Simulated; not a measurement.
C4H7NO can be A, `CCN=C=CO`, or B, `CN(C)C#CO`.

Program: an electronic-structure code. Geometries: PBE0-D4/def2-TZVP. ΔE: electronic, gas phase. CCSD(T)/CBS is the MP2 limit (def2-TZVPP, def2-QZVPP) plus CCSD(T) − MP2 in def2-TZVPP, frozen cores. Functionals use def2-TZVPP. B3LYP here is the variant with VWN-RPA as its local correlation; programs differ in this. One conformer a species, not always the lowest.

A:

```xyz
13

C    -1.9687   -0.6989    0.4364
C    -0.5167   -1.1152    0.3188
N     0.3510   -0.0631    0.8383
C     1.2107    0.4519    0.1373
C     2.1684    1.0747   -0.5048
O     2.0307    2.2220   -1.2470
H    -2.1776    0.1697   -0.1921
H    -2.6232   -1.5137    0.1198
H    -2.2108   -0.4385    1.4682
H    -0.2610   -1.3677   -0.7172
H    -0.3375   -1.9997    0.9371
H     3.1760    0.6822   -0.5024
H     1.1589    2.5963   -1.0924
```

B:

```xyz
13

C     1.614    0.310    0.072
N     0.221    0.152    0.437
C    -0.465    1.389    0.749
C    -0.479   -0.756   -0.266
C    -1.106   -1.600   -0.848
O    -1.786   -2.451   -1.577
H     2.135    0.854    0.865
H     1.742    0.862   -0.871
H     2.073   -0.672   -0.037
H    -1.466    1.165    1.116
H    -0.553    2.052   -0.124
H     0.085    1.918    1.531
H    -2.015   -3.223   -1.048
```

Q: Which is lower in electronic energy at CCSD(T)/CBS, and by how much? (An estimate is asked.)

A: The calculation gave: A, by 96.3 kJ/mol.

Q: Give E(B) − E(A) in kJ/mol with HF/def2-TZVPP, MP2/def2-TZVPP, PBE-D4, CCSD/def2-TZVPP, B3LYP, B3LYP-D4, PBE0-D4. (Estimate.)

A: The calculation gave: HF/def2-TZVPP 89.4, MP2/def2-TZVPP 88.2, PBE-D4 104.7, CCSD/def2-TZVPP 94.6, B3LYP 102.2, B3LYP-D4 100.3, PBE0-D4 96.8. None reverses the order clearly.

Largest T1 diagnostic: 0.013.

From PBE to PBE0 (25 % exact exchange), in def2-TZVPP and without D4, E(B) − E(A) moves by −8.2 kJ/mol.

Wall times of runs on species here (13 atoms): PBE-D4/def2-TZVPP single point (2 runs), 2.4 to 2.9 s each; PBE0-D4/def2-TZVPP single point (2 runs), 3.2 to 3.4 s each; B3LYP-D4/def2-TZVPP single point (2 runs), 5 to 5.5 s each; MP2/def2-QZVPP single point (2 runs), 29 to 31 s each; PBE0-D4/def2-TZVP relaxation (2 runs), 31 to 57 s each; CCSD(T)/def2-TZVPP single point (2 runs), 3.1 to 5.1 min each. They ran on 4 threads of Arm Neoverse V1 or Intel Xeon Platinum 8488C. The hosts were shared, and the program was a development build.
